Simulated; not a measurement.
fcc Au: surface energy of the (110) face by level of theory

No measured value is used here.

Q: Put these levels in order of the surface energy of the (110) face that they give for fcc Au, smallest first: LDA, PBE, r²SCAN.

A: PBE (0.92 J/m²), r²SCAN (1.10 J/m²), LDA (1.42 J/m²)

Density-functional levels without +SOC have no spin–orbit coupling. Computed faces are unreconstructed. Each level is taken at its own relaxed cell. The program's density-functional and Hartree–Fock values are scalar-relativistic unless marked +SOC, with PAW data made under PBE.
